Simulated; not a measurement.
CHF₂ (SMILES F[CH]F), doublet, at a GFN2-xTB geometry.

Input for the program:
Input:
```yaml
crystal:
  periodic: [false, false, false]
  atoms:
    - {symbol: C, position_ang: [0.06401414, -0.00053804, 0.50038755]}
    - {symbol: F, position_ang: [-0.08071573, 1.09566547, -0.23113025]}
    - {symbol: F, position_ang: [-0.06029074, -1.09592016, -0.23609971]}
    - {symbol: H, position_ang: [0.88497342, 0.00552047, 1.20274435]}
basis:
  gaussian:
    orbitals: def2-SVP
hamiltonian:
  xc: b3lyp
magnetization: {spin_polarized: true, initial_magnetization: 1}
```

Problem. What is the computed number of basis functions (B3LYP/def2-SVP run with an electronic-structure code)?

Solution. 47

Problem. Estimate the total energy that B3LYP/def2-SVP returns for this input.

Solution. -238.1300 Eh

Problem. What is the computed <S^2> (B3LYP/def2-SVP)?

Solution. 0.752
